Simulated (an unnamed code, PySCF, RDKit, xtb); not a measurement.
# Solving C2P2, step by step, part 2 of 2

Task: start from the formula C2P2, draw up candidate structures, narrow them down in stages, and characterise the one that lies lowest at 400 K.

xtb, the unnamed code and PySCF; isolated molecules. The steps go on from the part before.

**13. Frequencies after a tight-binding relaxation (GFN2-xTB)**

start.xyz reads:

```xyz
4
c810a
C      0.000000     0.000000    -0.675415
C      0.000000     0.000000     0.675415
P      0.000000     0.000000    -2.239877
P      0.000000     0.000000     2.239877
```

Command:

```sh
$ xtb start.xyz --gfn 2 --ohess tight
```

The log of the run (excerpt; [...] marks lines left out):

```text
* xtb version 6.7.1
[...]
          :  # basis functions                  28          :
[...]
          :  # electrons                        18          :
[...]
          :  Hamiltonian                  GFN2-xTB          :
[...]
          :  net charge                          0          :
          :  unpaired electrons                  0          :
[...]
   *** convergence criteria satisfied after 11 iterations ***
[...]
   *** GEOMETRY OPTIMIZATION CONVERGED AFTER 5 ITERATIONS ***
[...]
   *** convergence criteria satisfied after 3 iterations ***
[...]
         ::                     SUMMARY                     ::
         :::::::::::::::::::::::::::::::::::::::::::::::::::::
         :: total energy              -9.205230455063 Eh    ::
         :: gradient norm              0.000170849682 Eh/a0 ::
         :: HOMO-LUMO gap              2.026123187571 eV    ::
         ::.................................................::
         :: SCC energy                -9.378082683147 Eh    ::
         :: -> isotropic ES           -0.001032585064 Eh    ::
         :: -> anisotropic ES          0.000346527304 Eh    ::
         :: -> anisotropic XC          0.006533793127 Eh    ::
         :: -> dispersion             -0.003322481940 Eh    ::
         :: repulsion energy           0.172852228084 Eh    ::
         :: add. restraining           0.000000000000 Eh    ::
         :: total charge               0.000000000000 e     ::
         :::::::::::::::::::::::::::::::::::::::::::::::::::::
[...]
         9        2.0000           -0.3747877             -10.1985 (HOMO)
        10                         -0.3003290              -8.1724 (LUMO)
[...]
     #   Z          covCN         q      C6AA      α(0)
Molecule has the following symmetry elements: (i) (Cinf) (C2) 2*(sigma)
It seems to be the Dinfh point group
     1   6          1.941    -0.028    31.843     9.113
     2   6          1.941    -0.028    31.843     9.113
     3  15          0.961     0.028   185.601    25.320
     4  15          0.961     0.028   185.601    25.320
[...]
          | TOTAL ENERGY               -9.205230455063 Eh   |
          | TOTAL ENTHALPY             -9.188679894176 Eh   |
          | TOTAL FREE ENERGY          -9.219371573513 Eh   |
          | GRADIENT NORM               0.000170850439 Eh/α |
[...]
```

**14. Electronic excitations (TD-CAM-B3LYP/def2-SVPD)**

An in-house driver calls PySCF's response routines at TD-CAM-B3LYP/def2-SVPD; it has no typed input.

The log of the run:

```text
coarse grid: 5424 points
cycle   1  E = -758.4253401843  dE =  4.380e-01  |g| = 1.580e-01  |ddm| = 3.796e+00
cycle   2  E = -758.4252911147  dE =  4.907e-05  |g| = 1.653e-01  |ddm| = 5.939e-01
cycle   3  E = -758.4315247097  dE = -6.234e-03  |g| = 8.528e-02  |ddm| = 2.299e-01
cycle   4  E = -758.4335661878  dE = -2.041e-03  |g| = 5.917e-03  |ddm| = 1.088e-01
cycle   5  E = -758.4335805274  dE = -1.434e-05  |g| = 7.595e-04  |ddm| = 2.429e-02
cycle   6  E = -758.4335809703  dE = -4.428e-07  |g| = 2.835e-04  |ddm| = 3.148e-03
final grid: 46272 points
cycle   7  E = -758.5250355338  dE = -4.916e-06  |g| = 1.190e-03  |ddm| = 4.522e-02
cycle   8  E = -758.5250344115  dE =  1.122e-06  |g| = 2.312e-03  |ddm| = 3.873e-03
cycle   9  E = -758.5250359417  dE = -1.530e-06  |g| = 1.003e-04  |ddm| = 2.197e-03
cycle  10  E = -758.5250359447  dE = -2.983e-09  |g| = 1.940e-05  |ddm| = 1.788e-04
cycle  11  E = -758.5250359449  dE = -1.334e-10  |g| = 1.986e-06  |ddm| = 6.106e-05
converged SCF energy = -758.5250359449

Static polarisability (au): isotropic 84.250, principal 47.635 47.635 157.480

Singlet excitations
state   eV       nm        f      main configurations
  1   2.4965    496.6   0.00000   H->L 0.49, H-1->L+1 0.49
  2   2.8369    437.0   0.00000   H->L+1 0.49, H-1->L 0.49
  3   2.8369    437.0   0.00000   H-1->L+1 0.49, H->L 0.49
  4   5.1528    240.6   0.00000   H-2->L 0.32, H-3->L+1 0.32, H-1->L+4 0.12
  5   5.4891    225.9   0.00000   H-3->L 0.30, H-2->L+1 0.30, H-3->L+1 0.10
  6   5.4891    225.9   0.00000   H-2->L 0.30, H-3->L+1 0.30, H-3->L 0.10
  7   5.8546    211.8   1.84688   H-1->L 0.49, H->L+1 0.49
  8   6.4246    193.0   0.04723   H-4->L 0.95

Triplet excitations (Tamm-Dancoff, eV): 1.8557 2.1688 2.1688
```

The roots found:

```csv
excited state,energy (eV),strength
1,2.497,0.0000
2,2.837,0.0000
3,2.837,0.0000
4,5.153,0.0000
5,5.489,0.0000
6,5.489,0.0000
7,5.855,1.8469
8,6.425,0.0472
```

**15. NMR shieldings (GIAO PBE0/pcSseg-1)**

An in-house driver calls PySCF's response routines at GIAO PBE0/pcSseg-1; it has no typed input.

The log of the run:

```text
coarse grid: 5424 points
cycle   1  E = -758.3873427411  dE =  4.985e-01  |g| = 3.138e-01  |ddm| = 2.609e+00
cycle   2  E = -758.2302855383  dE =  1.571e-01  |g| = 7.741e-01  |ddm| = 1.045e+00
cycle   3  E = -758.4115043229  dE = -1.812e-01  |g| = 8.879e-02  |ddm| = 7.139e-01
cycle   4  E = -758.4136067529  dE = -2.102e-03  |g| = 9.911e-03  |ddm| = 7.790e-02
cycle   5  E = -758.4136375504  dE = -3.080e-05  |g| = 2.542e-03  |ddm| = 2.072e-02
cycle   6  E = -758.4136390071  dE = -1.457e-06  |g| = 1.267e-04  |ddm| = 3.146e-03
final grid: 46272 points
cycle   7  E = -758.4380283196  dE =  5.262e-06  |g| = 7.487e-03  |ddm| = 3.043e-02
cycle   8  E = -758.4379176292  dE =  1.107e-04  |g| = 2.089e-02  |ddm| = 2.290e-02
cycle   9  E = -758.4380441369  dE = -1.265e-04  |g| = 3.669e-04  |ddm| = 1.776e-02
cycle  10  E = -758.4380441812  dE = -4.429e-08  |g| = 4.473e-05  |ddm| = 5.885e-04
cycle  11  E = -758.4380441817  dE = -4.761e-10  |g| = 8.535e-06  |ddm| = 5.041e-05
converged SCF energy = -758.4380441817

GIAO shielding tensors (ppm)
atom      isotropic    diamagn.    paramagn.     s11        s22        s33       span
  0 C       25.650     261.251    -235.600   -106.565   -106.565    290.081    396.646
  1 C       25.650     261.251    -235.600   -106.565   -106.565    290.081    396.646
  2 P      387.868     969.283    -581.415     97.180     97.181    969.243    872.062
  3 P      387.868     969.283    -581.415     97.180     97.181    969.243    872.063
```

Isotropic shieldings, averaged over atoms that the bond graph makes equivalent (absolute, not shifts):

```csv
atoms,shielding (ppm)
"C1, C2",25.7
"P3, P4",387.9
```

**16. The cation at the same geometry (PBE0/def2-TZVPD)**

input.yaml reads:

```yaml
basis:
  gaussian:
    orbitals: def2-TZVPD
crystal:
  periodic: [false, false, false]
  atoms:
    - {symbol: C, position_ang: [0.000000, 0.000000, -0.675415]}
    - {symbol: C, position_ang: [0.000000, 0.000000, 0.675415]}
    - {symbol: P, position_ang: [0.000000, 0.000000, -2.239877]}
    - {symbol: P, position_ang: [0.000000, 0.000000, 2.239877]}
total_charge: 1
magnetization:
  spin_polarized: true
  initial_magnetization: 1
hamiltonian:
  xc: pbe0
```

Command:

```sh
$ dft run input.yaml --threads 1 --pin off --max-ram 2610MiB --events-out events.jsonl --progress --plain --runs-dir runs
```

The log of the run:

```text
Warning: RAYON_NUM_THREADS=1 ignored (pool sized by the plan → 1); use --threads N
Functional definition: PBE0
  name "PBE0"
  parameter a = 0.25
  parameter kappa = 0.804
  parameter beta = 0.06672455060314922
  exchange = (1 - a)*pbe_x(kappa = kappa, mu = beta*pi^2/3) + a*exact_x
  correlation = pbe_c(beta = beta)
932 factors; their error is unknown
mean field evaluation 1: about -20606.5146 eV, gradient 6.9e1 eV
mean field evaluation 2: about -20465.4316 eV, gradient 1.4e2 eV
mean field evaluation 4: about -20631.0709 eV, gradient 4.1e0 eV
mean field evaluation 8: about -20631.1541 eV, gradient 1.4e-1 eV
mean field evaluation 16: about -20631.2204 eV, gradient 2.6e-3 eV
mean field -20631.22042671 eV, -758.1833663383 hartree, gradient 4.2e-5 eV, S^2 0.772082; 1 other end points of the search recorded, 0 dependent functions left out
reference -20631.22045381 eV, -758.1833673339 hartree; 21, 20 occupied and 139, 140 virtual orbitals, 932 factors
Total energy: -20631.22045381 eV, -758.1833673339 hartree
```

Run time: 19 s. Hardware: 1 thread of Arm Neoverse V1, shared host; peak memory 0.51 GiB.

Difference from the parent: 9.22 eV.

**17. The anion at the same geometry (PBE0/def2-TZVPD)**

input.yaml reads:

```yaml
crystal:
  periodic: [false, false, false]
  atoms:
    - {symbol: C, position_ang: [0.000000, 0.000000, -0.675415]}
    - {symbol: C, position_ang: [0.000000, 0.000000, 0.675415]}
    - {symbol: P, position_ang: [0.000000, 0.000000, -2.239877]}
    - {symbol: P, position_ang: [0.000000, 0.000000, 2.239877]}
basis:
  gaussian: {orbitals: def2-TZVPD}
total_charge: -1
magnetization: {spin_polarized: true, initial_magnetization: 1}
hamiltonian: {xc: {name: PBE0}}
scf: {lower_state_search: off}
```

Command:

```sh
$ dft run input.yaml --threads 1 --pin off --max-ram 2610MiB --events-out events.jsonl --progress --plain --runs-dir runs
```

The log of the run (excerpt; [...] marks lines left out):

```text
Warning: RAYON_NUM_THREADS=1 ignored (pool sized by the plan → 1); use --threads N
Functional definition: PBE0
  name "PBE0"
[...]
932 factors; their error is unknown
[...]
mean field -20641.71391442 eV, -758.5689948987 hartree, gradient 9.0e-6 eV, S^2 0.765441; 0 other end points of the search recorded, 0 dependent functions left out
reference -20641.71393888 eV, -758.5689957976 hartree; 22, 21 occupied and 138, 139 virtual orbitals, 932 factors
Total energy: -20641.71393888 eV, -758.5689957976 hartree
Checks for a lower state left out: stability, starts, cluster_reference, orbital_swaps, neighbouring_geometries, increment
```

Wall time 5.7 s (1 thread of Arm Neoverse V1, shared host).

Parent less the species with the added electron: 1.27 eV.

**18. The triplet at the same geometry (PBE0/def2-TZVPD)**

input.yaml, as its differences from that of step 17:

```diff
@@ -9,5 +9,3 @@
   gaussian: {orbitals: def2-TZVPD}
-total_charge: -1
-magnetization: {spin_polarized: true, initial_magnetization: 1}
-hamiltonian: {xc: {name: PBE0}}
-scf: {lower_state_search: off}
+magnetization: {spin_polarized: true, initial_magnetization: 2}
+hamiltonian: {xc: pbe0}
```

Command:

```sh
$ dft run input.yaml --threads 1 --pin off --max-ram 2610MiB --events-out events.jsonl --progress --plain --runs-dir runs
```

The log of the run:

```text
Warning: RAYON_NUM_THREADS=1 ignored (pool sized by the plan → 1); use --threads N
Functional definition: PBE0
  name "PBE0"
  parameter a = 0.25
  parameter kappa = 0.804
  parameter beta = 0.06672455060314922
  exchange = (1 - a)*pbe_x(kappa = kappa, mu = beta*pi^2/3) + a*exact_x
  correlation = pbe_c(beta = beta)
932 factors; their error is unknown
mean field evaluation 1: about -20627.7067 eV, gradient 4.5e1 eV
mean field evaluation 2: about -20583.9537 eV, gradient 8.9e1 eV
mean field evaluation 4: about -20637.9526 eV, gradient 2.2e0 eV
mean field evaluation 8: about -20638.0462 eV, gradient 2.0e-1 eV
mean field evaluation 16: about -20638.2792 eV, gradient 2.4e0 eV
mean field evaluation 32: about -20638.0464 eV, gradient 6.8e-6 eV
mean field evaluation 64: about -20638.0420 eV, gradient 2.7e0 eV
mean field -20638.45540083 eV, -758.4492467329 hartree, gradient 9.5e-6 eV, S^2 2.011706; 6 other end points of the search recorded, 0 dependent functions left out
reference -20638.45542683 eV, -758.4492476884 hartree; 22, 20 occupied and 138, 140 virtual orbitals, 932 factors
Total energy: -20638.45542683 eV, -758.4492476884 hartree
```

Run time: 39 s. Hardware: 1 thread of Arm Neoverse V1, shared host.

It lies 1.99 eV above the singlet.

**19. Stability of the closed-shell solution (PBE0/def2-SVP)**

job.py reads:

```python
from pyscf import gto, dft

molecule = gto.Mole()
molecule.atom = [
    ('C', (0.000000, 0.000000, -0.675415)),
    ('C', (0.000000, 0.000000, 0.675415)),
    ('P', (0.000000, 0.000000, -2.239877)),
    ('P', (0.000000, 0.000000, 2.239877)),
]
molecule.spin = 0
molecule.verbose = 3
molecule.charge = 0
molecule.basis = 'def2-svp'
molecule.max_memory = 1860
molecule.build()

calc0 = dft.RKS(molecule, xc='pbe0')
calc0 = calc0.density_fit(auxbasis='def2-universal-jkfit')
calc0.max_cycle = 100
calc0.grids.level = 3
calc0.kernel()
if not calc0.converged:
    calc0 = calc0.newton().run(calc0.mo_coeff, calc0.mo_occ)

energy = calc0.e_tot
print('E = %.10f Eh' % energy)
mo_i, mo_e, stable_i, stable_e = calc0.stability(internal=True, external=True, return_status=True)
print('stable: internal', stable_i, 'external', stable_e)
```

Command:

```sh
$ OMP_NUM_THREADS=1 python job.py
```

The log of the run:

```text
converged SCF energy = -758.206701063757
E = -758.2067010638 Eh
<class 'pyscf.df.df_jk.DFRKS'> wavefunction is stable in the internal stability analysis
<class 'pyscf.df.df_jk.DFRKS'> wavefunction is stable in the real -> complex stability analysis
<class 'pyscf.df.df_jk.DFRKS'> wavefunction is stable in the RHF/RKS -> UHF/UKS stability analysis
stable: internal True external True
```

**20. Summary of results**

This closing draws on all 2 parts.

| quantity | value |
| --- | --- |
| lowest structure found | P#CC#P, singlet, D∞h |
| next finalist | [P][C]1[C][P]1 ‡, singlet, 46.0 kcal/mol higher in G |
| share at equilibrium, among the finalists | 100.0 % |
| funnel | 21 starts, 8 minima at GFN2-xTB, 7 screening runs, 3 relaxed, 3 ranked |
| harmonic wavenumbers, lowest and highest (PBE0-D3(BJ)/def2-SVP) | 173 and 1791 cm⁻¹ |
| rotational constants, same geometry | 0.05239 cm⁻¹ |
| dipole moment (PBE0/def2-TZVPD) | 0.00 D |
| HOMO energy (PBE0/def2-TZVPD) | -7.29 eV |
| LUMO energy (PBE0/def2-TZVPD) | -3.05 eV |
| HOMO–LUMO gap (PBE0/def2-TZVPD) | 4.24 eV |
| lowest excitation (TD-CAM-B3LYP/def2-SVPD) | 2.50 eV (f = 0.000) |
| lowest triplet excitation, same level, Tamm-Dancoff | 1.86 eV |
| vertical ionisation energy | 9.22 eV |
| vertical electron affinity | 1.27 eV |
| vertical triplet less singlet | +1.99 eV |

In words: The search ends on `P#CC#P`. The margin of 46.0 kcal/mol over the next finalist is beyond the usual error of the last level; it says nothing of structures that weren't ranked. r2SCAN-D4/def2-SVP, PBE0-D3(BJ)/def2-SVP, HF/def2-TZVPP and MP2/def2-TZVPP already put its bonding pattern lowest among the structures in one piece. A large T1 diagnostic among the finalists warns that one reference determinant may not suffice. It concerns: the finalist [P][C]1[C][P]1 ‡ (singlet); the finalist [P][C][C][P] ‡ (triplet). The search is not exhaustive (a finite list of starts, one conformer a finalist), so a lower isomer can't be ruled out.

‡ marks the bonded skeleton alone, with all bonds drawn single: no Lewis structure was assigned that passes a check against the bond lengths.
